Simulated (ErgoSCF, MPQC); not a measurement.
# A workflow on NO (nitric oxide)

We compute a series of 18 runs (UBLYP/def2-SVP, UPW91/6-311G**, UHF/pcseg-1) of NO. The setting varied is the radint, integration grid, SCF convergence threshold. 

The calculation is run with ErgoSCF 3.8, MPQC 2.3.1.

9 further runs of the same task are left out: 1 that didn't finish, 8 set aside as unsound or not needed. Runs told in other sessions of the task aren't counted.

### Step 1. The structure to begin with

NO: 2 atoms, total charge 0, spin state doublet. SMILES: `[N]=O`. The shape is that of a GFN2-xTB optimisation.

Bond lengths: N1–O2 1.155 Å.

### Step 2. A single-point energy at UBLYP/def2-SVP (run 1)

geom.xyz reads:

```xyz
2
NO
N     -0.490230     0.179450    -0.247330
O      0.490230    -0.179450     0.247330
```

input.ego reads:

```
set_nthreads("env")
XC.radint = 1e-07
tmpdir = "."
spin_polarization = 1
scf.max_number_of_iterations = 70
scf.use_diagonalization = 1
scf.output_mulliken_pop = 1
scf.convergence_threshold = 1e-06
basis = "def2-SVP"
molecule "geom.xyz"
run "BLYP"
```

The basis set def2-SVP is read from a file made from the Basis Set Exchange's data (not shown).

Run with:

```console
ergo input.ego
```

The program printed (excerpt; [...] marks lines left out):

```text
[...]
INDF Weighted mixed functional:
[...]
INSC Energy   1 =        -62.09050681223
[...]
INDE E_LUMO =         -0.12420169097
[...]
INSC Energy  35 =       -129.78046504188  ( diff     -0.000000000094019 )
[...]
RESC CONVERGED after  35 iterations.
RESC FINAL ENERGY:       -129.78046504188
RESC FINAL <S2> =          0.75146440779
[...]
INSC SCF: dipole_moment_x [atomic units] =       0.06395993
INSC SCF: dipole_moment_y [atomic units] =      -0.02341259
INSC SCF: dipole_moment_z [atomic units] =       0.03226888
[...]
```

It took 2.4 s on 1 thread of Arm Neoverse V2, shared host; peak memory 0.26 GiB.

### Step 3. The energy at UBLYP/def2-SVP (run 2)

geom.xyz is that of step 2.

input.ego, as its differences from that of step 2:

```diff
@@ -1,3 +1,3 @@
 set_nthreads("env")
-XC.radint = 1e-07
+XC.radint = 1e-09
 tmpdir = "."
```

The basis set def2-SVP is read from a file made from the Basis Set Exchange's data (not shown).

Run with:

```console
ergo input.ego
```

The program printed (excerpt; [...] marks lines left out):

```text
[...]
INDF Weighted mixed functional:
[...]
INSC Energy   1 =        -62.09049579862
[...]
INDE E_LUMO =         -0.12419230468
[...]
INSC Energy  35 =       -129.78040989176  ( diff     -0.000000000093962 )
[...]
RESC CONVERGED after  35 iterations.
RESC FINAL ENERGY:       -129.78040989176
RESC FINAL <S2> =          0.75146651084
[...]
INSC SCF: dipole_moment_x [atomic units] =       0.06393443
INSC SCF: dipole_moment_y [atomic units] =      -0.02340316
INSC SCF: dipole_moment_z [atomic units] =       0.03225651
[...]
```

Run time: 2.5 s. Hardware: 1 thread of Arm Neoverse V2, shared host; peak memory 0.26 GiB.

Runs 3 to 6 aren't shown in full; the table further down has their settings and results.

### Step 4. The quartet: the energy at UPW91/6-311G(d,p) (run 7)

mol.in reads:

```
% emacs should use -*- KeyVal -*- mode
molecule<Molecule>: (
    symmetry = c1
    unit = angstrom
    { atoms geometry } = {
        N  [ -0.490230 0.179450 -0.247330 ]
        O  [ 0.490230 -0.179450 0.247330 ]
    }
)
basis<GaussianBasisSet>: (
    name = "6-311G**"
    molecule = $:molecule
    basisdir = "."
    puream = yes
)
mpqc: (
    checkpoint = no
    savestate = no
    restart = no
    do_energy = yes
    do_gradient = no
    optimize = no
    mole<UKS>: (
        molecule = $:molecule
        basis = $:basis
        total_charge = 0
        multiplicity = 4
        memory = 1000000000
        print_evals = yes
        print_npa = yes
        maxiter = 70
        value_accuracy = 1e-08
        functional<StdDenFunctional>: ( name = "PW91" )
        integrator<RadialAngularIntegrator>: ( grid = medium )
        guess_wavefunction<HSOSHF>: (
            molecule = $:molecule
            total_charge = 0
            multiplicity = 4
            memory = 1000000000
            value_accuracy = 1e-3
            basis<GaussianBasisSet>: (
                name = "STO-3G"
                molecule = $:molecule
            )
            guess_wavefunction<ExtendedHuckelWfn>: (
                molecule = $:molecule
                total_charge = 0
                multiplicity = 4
                basis<GaussianBasisSet>: (
                    name = "STO-3G"
                    molecule = $:molecule
                )
            )
        )
    )
)
```

The basis set 6-311G** is read from a file made from the Basis Set Exchange's data (not shown).

Run with:

```console
mpqc mol.in > mol.out
```

The program printed (excerpt; [...] marks lines left out):

```text
MPQC: Massively Parallel Quantum Chemistry
[...]
      HSOSSCF::init: total charge = 0
[...]
      iter     1 energy = -118.6313518925 delta = 6.30591e-01
[...]
  Integrated electron density error = -0.000001502256
  iter     1 energy = -129.2036750577 delta = 1.08886e-01
  Integrated electron density error = -0.000078698171
  iter     2 energy = -129.6591260895 delta = 3.74266e-02
[...]
  Integrated electron density error = -0.000001656431
  iter    24 energy = -129.6701594698 delta = 1.65630e-08
  Integrated electron density error = -0.000001656431
  iter    25 energy = -129.6701594698 delta = 1.30863e-08
  Integrated electron density error = -0.000001656430
  iter    26 energy = -129.6701594698 delta = 1.18395e-08
  Integrated electron density error = -0.000001656430
  iter    27 energy = -129.6701594698 delta = 1.12375e-08
[...]
  <S^2>      = 3.754257
  total scf energy = -129.6701594698
Value of the MolecularEnergy: -129.6701594698
[...]
        symmetry = c1
[...]
        nbasis = 36
[...]
      nalpha = 9
      nbeta = 6
[...]
```

Wall time 3.3 s (1 thread of Arm Neoverse V2, shared host).

Runs 8 to 17 aren't shown in full; the table further down has their settings and results.

### Step 5. The singlet cation: a single-point energy at UHF/pcseg-1 (run 18)

mol.in reads:

```
% emacs should use -*- KeyVal -*- mode
molecule<Molecule>: (
    symmetry = c1
    unit = bohr
    { atoms geometry } = {
        N  [ -0.92640044 0.33911135 -0.46738596 ]
        O  [ 0.92640044 -0.33911135 0.46738596 ]
    }
)
basis<GaussianBasisSet>: (
    name = "pcseg-1"
    molecule = $:molecule
    basisdir = "."
    puream = yes
)
mpqc: (
    checkpoint = no
    savestate = no
    restart = no
    do_energy = yes
    do_gradient = no
    optimize = no
    mole<UHF>: (
        molecule = $:molecule
        basis = $:basis
        total_charge = 1
        multiplicity = 1
        memory = 1000000000
        print_evals = yes
        print_npa = yes
        maxiter = 70
        value_accuracy = 1e-10
        guess_wavefunction<UHF>: (
            molecule = $:molecule
            total_charge = 1
            multiplicity = 1
            memory = 1000000000
            value_accuracy = 1e-3
            basis<GaussianBasisSet>: (
                name = "3-21G"
                molecule = $:molecule
            )
        )
    )
)
```

The basis set pcseg-1 is read from a file made from the Basis Set Exchange's data (not shown).

Run with:

```console
mpqc mol.in > mol.out
```

The program printed (excerpt; [...] marks lines left out):

```text
MPQC: Massively Parallel Quantum Chemistry
[...]
      USCF::init: total charge = 1
[...]
      iter     1 energy = -127.3371287939 delta = 2.76825e-01
[...]
  <S^2>      = -0.000000
  total scf energy = -128.8286976388
Value of the MolecularEnergy: -128.8286976388
[...]
      symmetry = c1
[...]
      nbasis = 28
[...]
    nalpha = 7
    nbeta = 7
[...]
```

It took 0.16 s on 1 thread of Arm Neoverse V2, shared host.

### Step 6. The series

| run | level | radint | integration grid | SCF convergence threshold | partner | energy (Eh) | ⟨S²⟩ | wall time |
| --- | --- | --- | --- | --- | --- | --- | --- | --- |
| 1 | UBLYP/def2-SVP | 1e-07 | Turbo | 1e-06 | base | -129.780465 | 0.751 | 2.4 s |
| 2 | UBLYP/def2-SVP | 1e-09 | Turbo | 1e-06 | base | -129.780410 | 0.751 | 2.5 s |
| 3 | UBLYP/def2-SVP | 1e-11 | Turbo | 1e-06 | base | -129.780417 | 0.751 | 2.7 s |
| 4 | UBLYP/def2-SVP | 1e-13 | Turbo | 1e-06 | base | -129.780417 | 0.751 | 2.8 s |
| 5 | UPW91/6-311G** | – | coarse | 1e-08 | base | not converged | – | 4.2 s |
| 6 | UPW91/6-311G** | – | coarse | 1e-08 | other spin | -129.670177 | 3.754 | 1.4 s |
| 7 | UPW91/6-311G** | – | medium | 1e-08 | other spin | -129.670159 | 3.754 | 3.3 s |
| 8 | UPW91/6-311G** | – | fine | 1e-08 | other spin | -129.670162 | 3.754 | 5.4 s |
| 9 | UPW91/6-311G** | – | xfine | 1e-08 | other spin | -129.670162 | 3.754 | 11 s |
| 10 | UPW91/6-311G** | – | ultrafine | 1e-08 | other spin | -129.670162 | 3.754 | 21 s |
| 11 | UHF/pcseg-1 | – | – | 1e-05 | base | -129.210335 | 0.794 | 0.18 s |
| 12 | UHF/pcseg-1 | – | – | 1e-05 | cation | -128.828696 | – | 0.1 s |
| 13 | UHF/pcseg-1 | – | – | 1e-06 | base | -129.210335 | 0.793 | 0.2 s |
| 14 | UHF/pcseg-1 | – | – | 1e-06 | cation | -128.828696 | – | 0.12 s |
| 15 | UHF/pcseg-1 | – | – | 1e-08 | base | -129.210335 | 0.793 | 0.22 s |
| 16 | UHF/pcseg-1 | – | – | 1e-08 | cation | -128.828698 | – | 0.14 s |
| 17 | UHF/pcseg-1 | – | – | 1e-10 | base | not converged | – | 0.28 s |
| 18 | UHF/pcseg-1 | – | – | 1e-10 | cation | -128.828698 | – | 0.16 s |

Convergence of the total energy of doublet NO with the radint, against the last point:

| radint | from the last (mEh) | wall time |
| --- | --- | --- |
| 1e-07 | -0.049 | 2.4 s |
| 1e-09 | +0.007 | 2.5 s |
| 1e-11 | +0.000 | 2.7 s |
| 1e-13 | +0.000 | 2.8 s |

Convergence of the dipole moment of doublet NO with the radint, against the last point:

| radint | from the last (D) | wall time |
| --- | --- | --- |
| 1e-07 | +0.0001 | 2.4 s |
| 1e-09 | +0.0000 | 2.5 s |
| 1e-11 | +0.0000 | 2.7 s |
| 1e-13 | +0.0000 | 2.8 s |

### Step 7. What came out

| quantity | value |
| --- | --- |
| singlet cation, run 18: total energy | -128.82870 Eh |
| vertical ionisation energy (to the singlet cation) | 10.385 eV |

What this shows: For the total energy of doublet NO to stay within 0.01 mEh of the last point, 1e-09 is the first point of the series from which all later ones do (2.5 s against 2.8 s). Totals of different functionals can't be ranked against each other. All runs together took 58 s, the longest 21 s. 2 of the 18 runs did not end normally.
